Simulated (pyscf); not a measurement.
H₂B–NH–CH₃ → HB=NH + methane (CH₄), an elimination (singlet surface; B–H, C–N broken, C–H formed). Single points on ωB97X-D3(BJ)/def2-SVP structures (PySCF, gas phase). Correlated levels are frozen-core, on RHF or UHF. ΔMP2 is the change of the MP2 total energy from the triple- to the quadruple-zeta basis. Energies in kcal/mol from the reactant's lowest minimum found.

Small-basis levels: PySCF, no dispersion term, spherical d functions. AM1 to PM7: differences of heats of formation from MOPAC. Cost: rough CPU time at the saddle relative to B3LYP/6-31G*, from one job on a shared machine.

| level | barrier | reaction energy | cost |
|---|---|---|---|
| HF/STO-3G | 209.1 | +38.3 | 0.04 |
| B3LYP/STO-3G | 149.8 | +32.0 | 0.5 |
| B3LYP/LANL2DZ | (withheld) | +11.8 | 0.8 |
| PBE/def2-SVP | (withheld) | +18.8 | 2 |
| B3LYP/def2-SVP | 110.6 | +16.2 | 1 |
| AM1 | 134.3 | +15.9 | – |
| PM3 | 116.5 | +0.7 | – |
| PM6 | 124.4 | +12.1 | – |
| PM7 | 115.9 | -4.8 | – |
| CCSD(T)/def2-TZVPP + ΔMP2(QZVPP) | (withheld) | +14.5 | – |

Task: Some entries are withheld; supply them.

Result: 
- B3LYP/LANL2DZ, barrier: 107.3
- PBE/def2-SVP, barrier: 102.2
- CCSD(T)/def2-TZVPP + ΔMP2(QZVPP), barrier: 107.0

Against the last row the barrier runs from -4.8 (PBE/def2-SVP) to +102.1 kcal/mol (HF/STO-3G). CCSD(T)/def2-TZVPP + ΔMP2(QZVPP) has limits of its own. On the reactant side the descent stops short of full relaxation, 1.5 kcal/mol over the lowest minimum found and 116.5 kcal/mol under the saddle at ωB97X-D3(BJ). At ωB97X-D3(BJ) the barrier from the zero used here is 118.0 kcal/mol. The same reactants have a lower exit, to [H₂B–NH]• + CH₃• (no saddle counted: cutting one bond costs +101.3 kcal/mol at ωB97M-D3(BJ), against +113.6 kcal/mol here). H₂B–NH–CH₃ lies 17.9 kcal/mol over its isomer H₃C–BH–NH₂ (electronic energy, ωB97M-D3(BJ)). This is the saddle that the search found; another between the same sides may lie lower. The saddle's closed-shell reference is unstable to symmetry breaking, so a lower broken-symmetry solution exists there; treat all the barriers with care. The CCSD(T) − MP2 part came from the unnamed code, without density fitting, on the same reference. The largest closed-shell T1 diagnostic is 0.046, which may signal static correlation.
